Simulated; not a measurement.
# doublet [Si2]−: levels of theory compared

We compute a comparison of 6 runs (U-revPBE/6-31G, UHSE06/3-21G, UPBE0/3-21G, RPA@PBE/3-21G, RPA@PBE/6-31G, UCCSDT/3-21G) of doublet [Si2]−. 

The results are computed with an electronic-structure code.

65 further runs of the same task are left out: 32 that didn't finish, 33 set aside as unsound or not needed.

## 1. The molecule

[Si2]−: 2 atoms, total charge -1, spin state doublet. SMILES of the parent species: `[Si]=[Si]`. Geometry: relaxed at GFN2-xTB. That shape belongs to the parent species and isn't relaxed for this state.

Bond lengths: Si1–Si2 2.174 Å.

## 2. The energy at U-revPBE/6-31G (run 1)

Contents of job.yaml:

```yaml
crystal:
  periodic: [false, false, false]
  atoms:
    - symbol: Si
      position_ang: [0.000000, 0.000000, 0.000000]
    - symbol: Si
      position_ang: [0.000000, 0.000000, 2.174210]
basis:
  gaussian:
    orbitals: 6-31G
total_charge: -1
magnetization:
  spin_polarized: true
  initial_magnetization: 1
hamiltonian:
  xc: {name: revPBE}
accuracy: high
```

On the command line:

```console
dft run job.yaml --threads 1 --pin off --max-ram 2610MiB --events-out events.jsonl --progress --plain --runs-dir runs
```

Log:

```text
Warning: RAYON_NUM_THREADS=1 ignored (pool sized by the plan → 1); use --threads N
Functional definition: revPBE
  name "revPBE"
  parameter kappa = 1.245
  parameter beta = 0.06672455060314922
  exchange = pbe_x(kappa = kappa, mu = beta*pi^2/3)
  correlation = pbe_c(beta = beta)
504 factors; integrals over basis functions are off by at most 2.8e-9 eV
mean field evaluation 1: about -15748.6517 eV, gradient 2.5e0 eV
mean field evaluation 2: about -15748.7202 eV, gradient 3.1e0 eV
mean field evaluation 4: about -15748.8772 eV, gradient 3.9e-1 eV
mean field evaluation 8: about -15748.8803 eV, gradient 2.6e-2 eV
mean field evaluation 16: about -15748.8803 eV, gradient 1.4e-7 eV
mean field evaluation 32: about -15745.8105 eV, gradient 3.1e0 eV
mean field -15748.88028434 eV, -578.7606754751 hartree, gradient 1.7e-9 eV, S^2 0.752802; 6 other end points of the search recorded, 0 dependent functions left out
reference -15748.88028672 eV, -578.7606755627 hartree; 15, 14 occupied and 11, 12 virtual orbitals, 504 factors
Total energy: -15748.88028672 eV, -578.7606755627 hartree
```

Run time: 3.9 s. Hardware: 1 thread of Arm Neoverse V1, shared host; peak memory 0.11 GiB.

## 3. A single-point energy at UHSE06/3-21G (run 2)

Contents of run.yaml:

```yaml
crystal:
  periodic: [false, false, false]
  atoms:
    - {symbol: Si, position_ang: [0.000000, 0.000000, 0.000000]}
    - {symbol: Si, position_ang: [0.000000, 0.000000, 2.174210]}
basis:
  gaussian:
    orbitals: 3-21G.json
total_charge: -1
magnetization:
  spin_polarized: true
  initial_magnetization: 1
hamiltonian:
  xc: hse06
accuracy: high
```

The basis set 3-21G is read from a file made from the Basis Set Exchange's data (not shown).

On the command line:

```console
dft run run.yaml --threads 1 --pin off --max-ram 2610MiB --events-out events.jsonl --progress --plain --runs-dir runs
```

Log (excerpt; [...] marks lines left out):

```text
Warning: RAYON_NUM_THREADS=1 ignored (pool sized by the plan → 1); use --threads N
Functional definition: HSE06
  name "HSE06"
[...]
528 factors; integrals over basis functions are off by at most 2.8e-9 eV
78 factors; integrals over basis functions are off by at most 1.7e-9 eV
[...]
mean field -15663.26843312 eV, -575.6144979726 hartree, gradient 1.2e-8 eV, S^2 0.755761; 5 other end points of the search recorded, 0 dependent functions left out
reference -15663.26843507 eV, -575.6144980441 hartree; 15, 14 occupied and 11, 12 virtual orbitals, 528 factors
Total energy: -15663.26843507 eV, -575.6144980441 hartree
```

Run time: 7.5 s. Hardware: 1 thread of Arm Neoverse V1, shared host; peak memory 0.13 GiB.

## 4. The energy at UPBE0/3-21G (run 3)

Contents of in.yaml:

```yaml
crystal:
  periodic: [false, false, false]
  atoms:
    - {symbol: Si, position_ang: [0.000000, 0.000000, 0.000000]}
    - {symbol: Si, position_ang: [0.000000, 0.000000, 2.174210]}
basis:
  gaussian: {orbitals: 3-21G.json}
total_charge: -1
magnetization: {spin_polarized: true, initial_magnetization: 1}
hamiltonian: {xc: pbe0}
accuracy: high
```

The basis set 3-21G is read from a file made from the Basis Set Exchange's data (not shown).

On the command line:

```console
dft run in.yaml --threads 1 --pin off --max-ram 2610MiB --events-out events.jsonl --progress --plain --runs-dir runs
```

Log:

```text
Warning: RAYON_NUM_THREADS=1 ignored (pool sized by the plan → 1); use --threads N
Functional definition: PBE0
  name "PBE0"
  parameter a = 0.25
  parameter kappa = 0.804
[... 1 set-up line as earlier in the session ...]
  exchange = (1 - a)*pbe_x(kappa = kappa, mu = beta*pi^2/3) + a*exact_x
[... 1 set-up line as earlier in the session ...]
528 factors; integrals over basis functions are off by at most 2.8e-9 eV
mean field evaluation 1: about -15663.4654 eV, gradient 3.5e0 eV
mean field evaluation 2: about -15663.5711 eV, gradient 1.5e0 eV
mean field evaluation 4: about -15663.5905 eV, gradient 1.5e-1 eV
mean field evaluation 8: about -15663.5950 eV, gradient 2.7e-3 eV
mean field evaluation 16: about -15663.5950 eV, gradient 1.5e-7 eV
mean field evaluation 32: about -15663.4961 eV, gradient 1.6e-4 eV
mean field -15663.59504763 eV, -575.6265008344 hartree, gradient 3.7e-9 eV, S^2 0.756149; 5 other end points of the search recorded, 0 dependent functions left out
reference -15663.59504909 eV, -575.6265008880 hartree; 15, 14 occupied and 11, 12 virtual orbitals, 528 factors
Total energy: -15663.59504909 eV, -575.6265008880 hartree
```

It took 5.1 s on 1 thread of Arm Neoverse V1, shared host; peak memory 0.12 GiB.

Runs 4 to 5 aren't shown in full; the table further down has their settings and results.

## 5. A single-point energy at UCCSDT/3-21G (run 6)

Contents of molecule.yaml:

```yaml
crystal:
  periodic: [false, false, false]
  atoms:
    - symbol: Si
      position_ang: [0.000000, 0.000000, 0.000000]
    - symbol: Si
      position_ang: [0.000000, 0.000000, 2.174210]
basis:
  gaussian:
    orbitals: 3-21G.json
accuracy: high
total_charge: -1
magnetization:
  spin_polarized: true
  initial_magnetization: 1
scf:
  omitted_lower_state_checks: [cluster_reference, increment]
correlation:
  method: ccsdt
  frozen_orbitals: {Si: 5}
```

The basis set 3-21G is read from a file made from the Basis Set Exchange's data (not shown).

On the command line:

```console
dft run molecule.yaml --threads 1 --pin off --max-ram 2610MiB --events-out events.jsonl --progress --plain --runs-dir runs
```

Log:

```text
Warning: RAYON_NUM_THREADS=1 ignored (pool sized by the plan → 1); use --threads N
[... 17 lines left out ...]
10 core orbitals not correlated: weight in the atoms' cores, before any rotation towards them, 1.000 or more for the frozen orbitals, at most 0.000 for the correlated occupied ones
[... 40 lines left out ...]
Total energy: -15643.07402135 eV, -574.8723670283 hartree
Checks for a lower state left out: cluster_reference, increment
```

Run time: 2.8 s. Hardware: 1 thread of Arm Neoverse V1, shared host; peak memory 0.094 GiB.

## 6. The series

| run | level | frozen core orbitals | energy (Eh) | ⟨S²⟩ | wall time |
| --- | --- | --- | --- | --- | --- |
| 1 | U-revPBE/6-31G | – | -578.760676 | 0.753 | 3.9 s |
| 2 | UHSE06/3-21G | – | -575.614498 | 0.756 | 7.5 s |
| 3 | UPBE0/3-21G | – | -575.626501 | 0.756 | 5.1 s |
| 4 | RPA@PBE/3-21G | 10 | -574.919851 | 0.753 | 6.3 s |
| 5 | RPA@PBE/6-31G | 10 | -577.888804 | 0.753 | 6 s |
| 6 | UCCSDT/3-21G | 10 | -574.872367 | 1.879 | 2.8 s |

## 7. Results

| quantity | value |
| --- | --- |
| run 6: total energy | -574.87237 Eh |
| run 6: correlation energy (10 core orbitals frozen) | -110.7 mEh |
| run 6: ⟨S²⟩ of the reference determinant | 1.879 |
| run 6: T1 diagnostic | 0.142 |

**Reading.** Totals of different functionals can't be ranked against each other. Spin contamination of the reference: run 6 ⟨S²⟩ = 1.88. Where it is this large, the reference is a mixture of spin states, and values that rest on it are in doubt. All runs together took 32 s, the longest 7.5 s.
